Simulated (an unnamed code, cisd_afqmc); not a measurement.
Species: C₃H₅, charge 0, doublet. C3H5 (SMILES [CH]1CC1, doublet).
B3LYP-D3(BJ)/def2-TZVP minimum from the unnamed code:
```xyz
8

C      0.0011     0.8829    -0.0327
C      0.7658    -0.3607     0.0513
C     -0.7666    -0.3587     0.0522
H      0.0017     1.6893    -0.7486
H      1.2944    -0.7185    -0.8271
H      1.2504    -0.6199     0.9873
H     -1.2508    -0.6168     0.9889
H     -1.2972    -0.7153    -0.8255
```
Charge 0, spin multiplicity 2.

Atomisation energy term by term, kcal/mol (programs: unnamed code, cisd_afqmc). UHF or UKS for unpaired electrons; spin-orbit terms are left out. Cores are frozen in correlated methods. Rows without X2C or -DK are non-relativistic. AFQMC/CISD: phaseless, guided by CISD from CCSD amplitudes; bars are statistical, one sigma. Outlying blocks are dropped, and bars are widened where a walk drifts. Over all cases where full CI ran beside it in this data, AFQMC minus full CI had a median of +0.1 mEh and passed +0.4 mEh in a tenth of the cases. CBS(X,Y): correlation extrapolated as X^-3, Hartree-Fock from the larger set. A bracket is a step between two methods taken in the basis named. '+ core + X2C': CCSD(T) terms for core correlation (cc-pwCVTZ) and scalar relativity (cc-pVTZ-DK). Where a partner has so few electrons that a lower coupled-cluster level is exact, that level stands in.

```tsv
term	basis	kcal/mol
Hartree-Fock	cc-pVQZ	554.99
CCSD correlation	CBS(cc-pVTZ,cc-pVQZ)	169.62
(T)	CBS(cc-pVTZ,cc-pVQZ)	10.29
CCSDT(Q) - CCSD(T)	cc-pVDZ	0.38
core correlation	cc-pwCVTZ	3.38
scalar relativity	X2C, cc-pVTZ-DK	-0.56
minus zero-point energy	B3LYP-D3(BJ)/def2-TZVP, harmonic	-41.78
sum: D0		696.3
```

The step beyond CCSD(T) by other levels: AFQMC/CISD in cc-pVDZ 0.42 ± 0.31 kcal/mol.
